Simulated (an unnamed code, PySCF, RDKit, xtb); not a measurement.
# Solving [AlN2H4]−, step by step, part 2 of 2

Task: start from the formula [AlN2H4]− (charge -1), draw up candidate structures, narrow them down in stages, and characterise the one that lies lowest at 298.15 K.

xtb, the unnamed code and PySCF; isolated molecules. The steps go on from the part before.

**11. c447 at CCSD(T)/def2-SVPD**

File input.yaml:

```yaml
basis:
  gaussian:
    orbitals: def2-SVPD
crystal:
  periodic: [false, false, false]
  atoms:
    - {symbol: Al, position_ang: [0.895819, -0.227402, -0.754158]}
    - {symbol: "N", position_ang: [0.005201, -0.533183, 0.889991]}
    - {symbol: N, position_ang: [1.165378, -1.569081, 0.556245]}
    - {symbol: H, position_ang: [0.044292, -0.476168, -2.121302]}
    - {symbol: H, position_ang: [0.381159, -0.016466, 1.699385]}
    - {symbol: H, position_ang: [2.072924, 0.885014, -0.935865]}
    - {symbol: H, position_ang: [0.652226, -2.449754, 0.399563]}
total_charge: -1
correlation:
  method: ccsd_t
  frozen_orbitals: {Al: 5, "N": 1, H: 0}
```

On the command line:

```sh
$ dft run input.yaml --threads 1 --pin off --max-ram 2610MiB --events-out events.jsonl --progress --plain --runs-dir runs
```

Output, shortened:

```text
Warning: RAYON_NUM_THREADS=1 ignored (pool sized by the plan → 1); use --threads N
Functional definition: HF
  name "HF"
[...]
916 factors; integrals over basis functions are off by at most 1.2e-3 eV
[...]
mean field -9604.10441570 eV, -352.9443273813 hartree, gradient 2.5e-6 eV, S^2 0.000000; 0 other end points of the search recorded, 0 dependent functions left out
7 core orbitals not correlated: weight in the atoms' cores, before any rotation towards them, 1.000 or more for the frozen orbitals, at most 0.000 for the correlated occupied ones
reference -9604.10441570 eV, -352.9443273813 hartree; 9, 9 occupied and 80, 80 virtual orbitals, 916 factors
second order -12.49226925 eV of doubles, -0.00000000 eV of singles
cycle   1  -12.71026212 eV  change   -2.2e-1 eV  update   1.1e-1
[...]
cycle  11  -13.25121113 eV  change    1.7e-5 eV  update   1.5e-5
perturbative correction -0.51540385 eV, -0.0189407420 hartree
Total energy: -9617.87103068 eV, -353.4502411504 hartree
```

Run time: 9.6 s. Hardware: 1 thread of Intel Xeon Platinum 8259CL at 2.50GHz (Skylake/Cascade Lake), shared host.

For c008a the log finds that unrestricted Hartree-Fock orbitals lie lower, a sign to watch the closed-shell reference there.

**12. The ranking**

Energies in kcal/mol from c611a; G adds the thermal terms to the CCSD(T)/def2-SVPD + MP2/def2-TZVPPD - MP2/def2-SVPD energy. The columns left of the relaxed level are at the tight-binding geometries.

```
label             SMILES     spin  GFN2-xTB  HF/STO-3G  r2SCAN-D4/def2-SVPD  BLYP-D3(BJ)/def2-SVPD  HF/def2-SVPD  MP2/def2-SVPD  CCSD(T)/def2-SVPD + MP2/def2-TZVPPD - MP2/def2-SVPD     G  share at equilibrium     T1
c611a    [NH-][AlH][NH2]  singlet       0.0        0.0                  0.0                    0.0           0.0            0.0                                                  0.0   0.0               100.0 %  0.019
 c447  [NH]1[NH][AlH2-]1  singlet       5.8      -18.4                 40.1                   35.8          38.4           42.7                                                 36.1  35.7               < 0.1 %  0.018
c008a       N=[N][AlH3-]  singlet       8.6      -14.9                 50.5                   36.9          33.6           49.1                                                 41.0  36.5               < 0.1 %  0.017
```

Lowest found: c611a, `[NH-][AlH][NH2]`, a singlet of point group Cs. Bond lengths: Al1–N2 1.748 Å, Al1–N3 1.852 Å, N2–H4 1.028 Å, Al1–H5 1.645 Å, N3–H6 1.021 Å, N3–H7 1.020 Å. Angles: N2–Al1–N3 120.3°, Al1–N2–H4 122.3°, N2–Al1–H5 135.2°, N3–Al1–H5 104.5°, Al1–N3–H6 125.0°, Al1–N3–H7 124.3°, H6–N3–H7 110.7°.

```xyz
7

Al   -2.1073    0.9516    0.2789
N    -3.8524    0.8719    0.3480
N    -1.2255    2.5231    0.7078
H    -4.3722    0.0155    0.1167
H    -0.9047   -0.1035   -0.1047
H    -1.6813    3.3909    0.9948
H    -0.2118    2.6379    0.6885
```

**13. Density, orbitals and dipole (PBE0/def2-TZVPD)**

File input.yaml:

```yaml
crystal:
  periodic: [false, false, false]
  atoms:
    - {symbol: Al, position_ang: [-2.107310, 0.951574, 0.278929]}
    - {symbol: "N", position_ang: [-3.852386, 0.871945, 0.348031]}
    - {symbol: "N", position_ang: [-1.225471, 2.523081, 0.707775]}
    - {symbol: H, position_ang: [-4.372223, 0.015458, 0.116664]}
    - {symbol: H, position_ang: [-0.904676, -0.103469, -0.104678]}
    - {symbol: H, position_ang: [-1.681259, 3.390893, 0.994805]}
    - {symbol: H, position_ang: [-0.211755, 2.637924, 0.688491]}
basis:
  gaussian: {orbitals: def2-TZVPD}
total_charge: -1
magnetization: {spin_polarized: false}
hamiltonian: {xc: {name: PBE0}}
output: {forces: true, orbitals: {seedname: orbitals}}
```

On the command line:

```sh
$ dft run input.yaml --threads 1 --pin off --max-ram 2610MiB --events-out events.jsonl --progress --plain --runs-dir runs
```

Output, shortened:

```text
Warning: RAYON_NUM_THREADS=1 ignored (pool sized by the plan → 1); use --threads N
Functional definition: PBE0
  name "PBE0"
[...]
856 factors; their error is unknown
[...]
mean field -9638.13869730 eV, -354.1950641609 hartree, gradient 4.2e-5 eV, S^2 0.000000; 0 other end points of the search recorded, 0 dependent functions left out
[...]
reference -9638.13873771 eV, -354.1950656457 hartree; 16, 16 occupied and 137, 137 virtual orbitals, 856 factors
Total energy: -9638.13873771 eV, -354.1950656457 hartree
Atom 0 at    -2.107310     0.951574     0.278929 Å, force    -0.391686     0.412599     0.146264 eV/Å
Atom 1 at    -3.852386     0.871945     0.348031 Å, force     0.374603    -0.369941    -0.131902 eV/Å
Atom 2 at    -1.225471     2.523081     0.707775 Å, force     0.060251     0.072230     0.018487 eV/Å
Atom 3 at    -4.372223     0.015458     0.116664 Å, force     0.354364     0.421612     0.108467 eV/Å
Atom 4 at    -0.904676    -0.103469    -0.104678 Å, force    -0.073334     0.036205     0.014809 eV/Å
Atom 5 at    -1.681259     3.390893     0.994805 Å, force     0.270057    -0.513661    -0.169865 eV/Å
Atom 6 at    -0.211755     2.637924     0.688491 Å, force    -0.594255    -0.059043     0.013741 eV/Å
Dipole moment:     0.716840     0.363258     0.071725 e Å
```

Run time: 5.1 s. Hardware: 1 thread of Intel Xeon Platinum 8259CL at 2.50GHz (Skylake/Cascade Lake), shared host.

**14. Frequencies after a tight-binding relaxation (GFN2-xTB)**

File start.xyz:

```xyz
7
c611a
Al    -2.107310     0.951574     0.278929
N     -3.852386     0.871945     0.348031
N     -1.225471     2.523081     0.707775
H     -4.372223     0.015458     0.116664
H     -0.904676    -0.103469    -0.104678
H     -1.681259     3.390893     0.994805
H     -0.211755     2.637924     0.688491
```

On the command line:

```sh
$ xtb start.xyz --gfn 2 --ohess tight --chrg -1
```

Output, shortened:

```text
* xtb version 6.7.1
[...]
          :  # basis functions                  22          :
[...]
          :  # electrons                        18          :
[...]
          :  Hamiltonian                  GFN2-xTB          :
[...]
          :  net charge                         -1          :
          :  unpaired electrons                  0          :
[...]
   *** convergence criteria satisfied after 13 iterations ***
[...]
   *** GEOMETRY OPTIMIZATION CONVERGED AFTER 9 ITERATIONS ***
[...]
   *** convergence criteria satisfied after 3 iterations ***
[...]
         ::                     SUMMARY                     ::
         :::::::::::::::::::::::::::::::::::::::::::::::::::::
         :: total energy              -9.135693937253 Eh    ::
         :: gradient norm              0.000268722040 Eh/a0 ::
         :: HOMO-LUMO gap              3.221703449563 eV    ::
         ::.................................................::
         :: SCC energy                -9.225701642045 Eh    ::
         :: -> isotropic ES            0.201724825360 Eh    ::
         :: -> anisotropic ES          0.018849604891 Eh    ::
         :: -> anisotropic XC          0.001213247874 Eh    ::
         :: -> dispersion             -0.003393745702 Eh    ::
         :: repulsion energy           0.090007704792 Eh    ::
         :: add. restraining           0.000000000000 Eh    ::
         :: total charge              -1.000000000000 e     ::
         :::::::::::::::::::::::::::::::::::::::::::::::::::::
[...]
         9        2.0000           -0.0833315              -2.2676 (HOMO)
        10                          0.0350636               0.9541 (LUMO)
[...]
     #   Z          covCN         q      C6AA      α(0)
     1  13 Al       2.429     0.137   103.754    21.130
     2   7 N        1.644    -0.603    37.480     9.029
     3   7 N        2.502    -0.452    31.920     8.390
     4   1 H        0.873     0.033     2.563     2.507
     5   1 H        0.849    -0.293    21.558     7.276
     6   1 H        0.861     0.083     1.962     2.194
     7   1 H        0.860     0.096     1.838     2.124
[...]
          | TOTAL ENERGY               -9.135693937255 Eh   |
          | TOTAL ENTHALPY             -9.088791019577 Eh   |
          | TOTAL FREE ENERGY          -9.123247605905 Eh   |
          | GRADIENT NORM               0.000268740970 Eh/α |
[...]
```

**15. Electronic excitations (TD-CAM-B3LYP/def2-SVPD)**

An in-house driver calls PySCF's response routines at TD-CAM-B3LYP/def2-SVPD; it has no typed input.

Output:

```text
coarse grid: 6232 points
cycle   1  E = -353.9440699397  dE = -8.104e-02  |g| = 8.617e-01  |ddm| = 3.159e+00
cycle   2  E = -353.3836153330  dE =  5.605e-01  |g| = 1.639e+00  |ddm| = 1.019e+01
cycle   3  E = -354.1380625806  dE = -7.544e-01  |g| = 1.992e-01  |ddm| = 9.551e+00
cycle   4  E = -354.1460276502  dE = -7.965e-03  |g| = 1.057e-01  |ddm| = 3.462e-01
cycle   5  E = -354.1485111443  dE = -2.483e-03  |g| = 1.194e-02  |ddm| = 1.893e-01
cycle   6  E = -354.1485594536  dE = -4.831e-05  |g| = 3.849e-03  |ddm| = 6.342e-02
cycle   7  E = -354.1485656824  dE = -6.229e-06  |g| = 6.786e-04  |ddm| = 2.582e-02
final grid: 55368 points
cycle   8  E = -354.1928694361  dE = -8.173e-06  |g| = 2.686e-03  |ddm| = 2.529e-02
cycle   9  E = -354.1928682165  dE =  1.220e-06  |g| = 3.674e-03  |ddm| = 7.478e-03
cycle  10  E = -354.1928711715  dE = -2.955e-06  |g| = 3.577e-04  |ddm| = 3.899e-03
cycle  11  E = -354.1928711970  dE = -2.551e-08  |g| = 2.086e-04  |ddm| = 1.019e-03
cycle  12  E = -354.1928712119  dE = -1.491e-08  |g| = 2.313e-05  |ddm| = 4.669e-04
cycle  13  E = -354.1928712125  dE = -6.596e-10  |g| = 6.648e-06  |ddm| = 2.219e-04
converged SCF energy = -354.1928712125

Static polarisability (au): isotropic 63.288, principal 57.481 62.299 70.082

Singlet excitations
state   eV       nm        f      main configurations
  1   3.3784    367.0   0.04114   H->L 0.94
  2   3.7966    326.6   0.02461   H-1->L 0.92
  3   4.5428    272.9   0.01988   H->L+2 0.80, H-1->L+1 0.10
  4   4.5434    272.9   0.00222   H-1->L+2 0.79, H->L+1 0.12
  5   4.6687    265.6   0.02577   H->L+1 0.65, H-1->L+2 0.14, H->L+5 0.10
  6   5.2365    236.8   0.00430   H->L+3 0.54, H->L+4 0.33
  7   5.3976    229.7   0.05577   H-1->L+1 0.57, H-1->L+4 0.11, H->L+2 0.10
  8   5.4542    227.3   0.08607   H-2->L 0.55, H->L+4 0.17, H->L+5 0.12

Triplet excitations (Tamm-Dancoff, eV): 3.1664 3.5945 3.6618
```

The roots found:

```csv
excited state,energy (eV),strength
1,3.378,0.0411
2,3.797,0.0246
3,4.543,0.0199
4,4.543,0.0022
5,4.669,0.0258
6,5.237,0.0043
7,5.398,0.0558
8,5.454,0.0861
```

**16. NMR shieldings (GIAO PBE0/pcSseg-1)**

An in-house driver calls PySCF's response routines at GIAO PBE0/pcSseg-1; it has no typed input.

Output:

```text
coarse grid: 6232 points
cycle   1  E = -353.8849119386  dE =  1.438e-03  |g| = 8.985e-01  |ddm| = 2.333e+00
cycle   2  E = -352.6126925603  dE =  1.272e+00  |g| = 2.072e+00  |ddm| = 5.005e+00
cycle   3  E = -354.0430362525  dE = -1.430e+00  |g| = 4.277e-01  |ddm| = 4.658e+00
cycle   4  E = -354.0887374089  dE = -4.570e-02  |g| = 1.469e-01  |ddm| = 4.596e-01
cycle   5  E = -354.0931496688  dE = -4.412e-03  |g| = 2.537e-02  |ddm| = 1.240e-01
cycle   6  E = -354.0933510464  dE = -2.014e-04  |g| = 8.311e-03  |ddm| = 3.933e-02
cycle   7  E = -354.0933678279  dE = -1.678e-05  |g| = 2.462e-03  |ddm| = 9.752e-03
cycle   8  E = -354.0933692461  dE = -1.418e-06  |g| = 6.621e-04  |ddm| = 2.566e-03
final grid: 55368 points
cycle   9  E = -354.1045546091  dE = -4.652e-06  |g| = 6.893e-03  |ddm| = 1.029e-02
cycle  10  E = -354.1045320749  dE =  2.253e-05  |g| = 1.205e-02  |ddm| = 1.568e-02
cycle  11  E = -354.1045639393  dE = -3.186e-05  |g| = 2.072e-03  |ddm| = 1.171e-02
cycle  12  E = -354.1045649936  dE = -1.054e-06  |g| = 1.280e-04  |ddm| = 1.952e-03
cycle  13  E = -354.1045649970  dE = -3.478e-09  |g| = 3.925e-05  |ddm| = 1.666e-04
cycle  14  E = -354.1045649974  dE = -3.365e-10  |g| = 6.728e-06  |ddm| = 5.116e-05
converged SCF energy = -354.1045649974

GIAO shielding tensors (ppm)
atom      isotropic    diamagn.    paramagn.     s11        s22        s33       span
  0 Al     410.478     797.388    -386.910    271.742    391.781    567.909    296.167
  1 N      145.512     322.774    -177.262   -111.244    273.490    274.289    385.534
  2 N      259.081     316.965     -57.885    216.318    260.774    300.150     83.832
  3 H       27.184      33.177      -5.994     19.631     26.714     35.206     15.575
  4 H       26.439      31.382      -4.943     23.437     24.314     31.565      8.129
  5 H       32.315      30.639       1.676     25.473     28.432     43.040     17.567
  6 H       32.908      32.794       0.114     26.497     29.248     42.979     16.482
```

Isotropic shieldings (absolute, not shifts):

```csv
atoms,shielding (ppm)
Al1,410.5
N2,145.5
N3,259.1
H4,27.18
H5,26.44
H6,32.31
H7,32.91
```

**17. One electron fewer at the same geometry (PBE0/def2-TZVPD)**

input.yaml: that of step 13 with these lines changed.

```diff
@@ -11,6 +11,8 @@
 basis:
-  gaussian: {orbitals: def2-TZVPD}
-total_charge: -1
-magnetization: {spin_polarized: false}
-hamiltonian: {xc: {name: PBE0}}
-output: {forces: true, orbitals: {seedname: orbitals}}
+  gaussian:
+    orbitals: def2-TZVPD
+magnetization:
+  spin_polarized: true
+  initial_magnetization: 1
+hamiltonian:
+  xc: {name: PBE0}
```

On the command line:

```sh
$ dft run input.yaml --threads 1 --pin off --max-ram 2610MiB --events-out events.jsonl --progress --plain --runs-dir runs
```

Output:

```text
Warning: RAYON_NUM_THREADS=1 ignored (pool sized by the plan → 1); use --threads N
[... 2 set-up lines as earlier in the session ...]
  parameter a = 0.25
  parameter kappa = 0.804
  parameter beta = 0.06672455060314922
  exchange = (1 - a)*pbe_x(kappa = kappa, mu = beta*pi^2/3) + a*exact_x
  correlation = pbe_c(beta = beta)
856 factors; their error is unknown
mean field evaluation 1: about -9617.2951 eV, gradient 6.4e1 eV
mean field evaluation 2: about -9526.1157 eV, gradient 1.2e2 eV
mean field evaluation 4: about -9630.7454 eV, gradient 3.1e1 eV
mean field evaluation 8: about -9635.7603 eV, gradient 2.6e-1 eV
mean field evaluation 16: about -9635.7758 eV, gradient 3.1e-3 eV
mean field evaluation 32: about -9636.1772 eV, gradient 1.3e-4 eV
mean field -9636.17716813 eV, -354.1229792933 hartree, gradient 4.5e-6 eV, S^2 0.755055; 2 other end points of the search recorded, 0 dependent functions left out
reference -9636.17720829 eV, -354.1229807692 hartree; 16, 15 occupied and 137, 138 virtual orbitals, 856 factors
Total energy: -9636.17720829 eV, -354.1229807692 hartree
```

Run time: 19 s. Hardware: 1 thread of Intel Xeon Platinum 8259CL at 2.50GHz (Skylake/Cascade Lake), shared host.

Difference from the parent: 1.96 eV.

**18. The triplet at the same geometry (PBE0/def2-TZVPD)**

File input.yaml:

```yaml
basis:
  gaussian: {orbitals: def2-TZVPD}
crystal:
  periodic: [false, false, false]
  atoms:
    - symbol: Al
      position_ang: [-2.107310, 0.951574, 0.278929]
    - symbol: "N"
      position_ang: [-3.852386, 0.871945, 0.348031]
    - symbol: "N"
      position_ang: [-1.225471, 2.523081, 0.707775]
    - symbol: H
      position_ang: [-4.372223, 0.015458, 0.116664]
    - symbol: H
      position_ang: [-0.904676, -0.103469, -0.104678]
    - symbol: H
      position_ang: [-1.681259, 3.390893, 0.994805]
    - symbol: H
      position_ang: [-0.211755, 2.637924, 0.688491]
hamiltonian: {xc: {name: PBE0}}
magnetization: {spin_polarized: true, initial_magnetization: 2}
total_charge: -1
```

On the command line:

```sh
$ dft run input.yaml --threads 1 --pin off --max-ram 2610MiB --events-out events.jsonl --progress --plain --runs-dir runs
```

Output, shortened:

```text
Warning: RAYON_NUM_THREADS=1 ignored (pool sized by the plan → 1); use --threads N
[... 7 set-up lines as earlier in the session ...]
856 factors; their error is unknown
mean field evaluation 1: about -9632.5411 eV, gradient 2.5e1 eV
mean field evaluation 2: about -9629.0457 eV, gradient 3.8e1 eV
mean field evaluation 4: about -9635.4449 eV, gradient 3.2e0 eV
mean field evaluation 8: about -9635.5221 eV, gradient 1.3e-1 eV
mean field evaluation 16: about -9635.5362 eV, gradient 3.1e-4 eV
mean field evaluation 32: about -9635.4290 eV, gradient 7.9e-1 eV
mean field -9635.53617699 eV, -354.0994233034 hartree, gradient 2.1e-5 eV, S^2 2.003450; 8 other end points of the search recorded, 0 dependent functions left out
reference -9635.53620909 eV, -354.0994244830 hartree; 17, 15 occupied and 136, 138 virtual orbitals, 856 factors
Total energy: -9635.53620909 eV, -354.0994244830 hartree
```

Run time: 23 s. Hardware: 1 thread of Intel Xeon Platinum 8259CL at 2.50GHz (Skylake/Cascade Lake), shared host; peak memory 0.44 GiB.

It lies 2.60 eV above the singlet.

**19. Stability of the closed-shell solution (PBE0/def2-SVP)**

File run.py:

```python
from pyscf import gto, dft

molecule = gto.M(
    atom=[
    ('Al', (-2.107310, 0.951574, 0.278929)),
    ('N', (-3.852386, 0.871945, 0.348031)),
    ('N', (-1.225471, 2.523081, 0.707775)),
    ('H', (-4.372223, 0.015458, 0.116664)),
    ('H', (-0.904676, -0.103469, -0.104678)),
    ('H', (-1.681259, 3.390893, 0.994805)),
    ('H', (-0.211755, 2.637924, 0.688491)),
],
    verbose=3,
    max_memory=1860,
    charge=-1,
    basis='def2-svp',
    spin=0,
)

mf = dft.RKS(molecule, xc='pbe0')
mf = mf.density_fit(auxbasis='def2-universal-jkfit')
mf.grids.level = 3
mf.max_cycle = 100
mf.kernel()
if not mf.converged:
    mf = mf.newton().run(mf.mo_coeff, mf.mo_occ)

e_tot = mf.e_tot
print(f'total energy: {e_tot:.8f} hartree')
mo_i, mo_e, stable_i, stable_e = mf.stability(internal=True, external=True, return_status=True)
print('stable: internal', stable_i, 'external', stable_e)
```

On the command line:

```sh
$ OMP_NUM_THREADS=1 python run.py
```

Output:

```text
converged SCF energy = -353.950931618743
total energy: -353.95093162 hartree
<class 'pyscf.df.df_jk.DFRKS'> wavefunction is stable in the internal stability analysis
<class 'pyscf.df.df_jk.DFRKS'> wavefunction is stable in the real -> complex stability analysis
<class 'pyscf.df.df_jk.DFRKS'> wavefunction is stable in the RHF/RKS -> UHF/UKS stability analysis
stable: internal True external True
```

**20. Outcome**

What follows sums up all 2 parts.

| quantity | value |
| --- | --- |
| lowest structure found | [NH-][AlH][NH2], singlet, Cs |
| next finalist | [NH]1[NH][AlH2-]1, singlet, 35.7 kcal/mol higher in G |
| share at equilibrium, among the finalists | 100.0 % |
| funnel | 17 starts, 10 minima at GFN2-xTB, 9 screening runs, 3 relaxed, 3 ranked |
| harmonic wavenumbers, lowest and highest (BLYP-D3(BJ)/def2-SVPD) | 213 and 3558 cm⁻¹ |
| rotational constants, same geometry | 0.9757, 0.2012, 0.1668 cm⁻¹ |
| HOMO energy (PBE0/def2-TZVPD) | -0.20 eV |
| LUMO energy (PBE0/def2-TZVPD) | 3.61 eV |
| HOMO–LUMO gap (to an unbound level, set by the basis) (PBE0/def2-TZVPD) | 3.81 eV |
| lowest excitation (TD-CAM-B3LYP/def2-SVPD) | 3.38 eV (f = 0.041) |
| lowest triplet excitation, same level, Tamm-Dancoff | 3.17 eV |
| vertical detachment energy | 1.96 eV |
| vertical triplet less singlet | +2.60 eV |

In words: The search ends on `[NH-][AlH][NH2]`. Among the finalists first place is clear (35.7 kcal/mol); structures outside the list aren't covered. GFN2-xTB, r2SCAN-D4/def2-SVPD, BLYP-D3(BJ)/def2-SVPD, HF/def2-SVPD and MP2/def2-SVPD already put its bonding pattern lowest among the structures in one piece; HF/STO-3G favours the singlet [NH]1[NH][AlH2-]1. In an anion, excitations above the detachment energy lie in the continuum and hang on the basis, so they needn't be bound states. Lowest found is not proven lowest: the search is finite, and each finalist counts with one conformer. Patterns outside the rules of the enumeration were met only by chance.
